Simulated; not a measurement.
Input file:

```yaml
crystal:
  periodic: [false, false, false]
  atoms:
    - {symbol: Ga, position_ang: [0.000000, -0.022429, 0.000000]}
    - {symbol: H, position_ang: [0.000000, 0.775750, -1.399012]}
    - {symbol: H, position_ang: [0.000000, 0.775750, 1.399012]}
basis:
  gaussian: {orbitals: STO-3G, fitting: {mean_field: def2-universal-jkfit}}
magnetization: {spin_polarized: false, initial_magnetization: 1}
correlation: {method: ccsd_t, frozen_orbitals: {Ga: 9}}
scf: {lower_state_search: light}
```

```sh
$ dft run in.yaml --threads 1 --pin off --events-out ev --progress --plain --max-ram 2393MiB
```

(1) How does this run end?

Results:

(1) Refused. The input was made wrong on purpose (wrong frozen-orbital counts), so the run isn't a sound calculation of what was asked.
```
Error: "frozen_orbitals" has no count for H
```

The CCSD(T)/STO-3G run behind this (3 atoms in its input) lasted 0.03 s of wall time on one thread of Arm Neoverse V1. The host was shared, so the time is rough. The program was a development build.
